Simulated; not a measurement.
We consider chalcopyrite CdSnP2, described by BLYP (plane waves, PAW).

Settings: plane-wave cutoff 520 eV, 8×8×8 k mesh, Fermi–Dirac smearing 0.01 eV, scalar-relativistic PAW data made under PBE.

Energies at three volumes about the minimum:

| V (Å³/atom) | E − E_lowest (meV/atom) |
|---|---|
| 27.291 | 1.66 |
| 27.848 | 0.00 |
| 28.405 | 1.62 |

### Question
Fit a parabola by hand: where is the minimum, and what is the bulk modulus?

### Answer
Slopes: (0.00 − 1.66)/(27.848 − 27.291) = -2.980 and (1.62 − 0.00)/(28.405 − 27.848) = 2.908 meV/Å³. Curvature E″ = 2 × (2.908 − (-2.980))/(28.405 − 27.291) = 10.571 meV/Å⁶. From the middle of the first interval, the slope vanishes at V0 = 27.5695 − (-2.980)/10.571 = 27.851 Å³/atom. B = V0 E″ = 27.851 × 10.571 meV/Å³ × 0.1602 GPa per meV/Å³ = 47.2 GPa. The full Birch–Murnaghan fit to all volumes gives V0 = 27.842 Å³/atom and B0 = 47.0 GPa.

Shape and atoms are relaxed at each volume.

Note: the relaxation could not lower the start's symmetry, so the cell can be a saddle point above a distorted one; this level leaves the solid without a gap, although one is measured.

The program is an electronic-structure code.
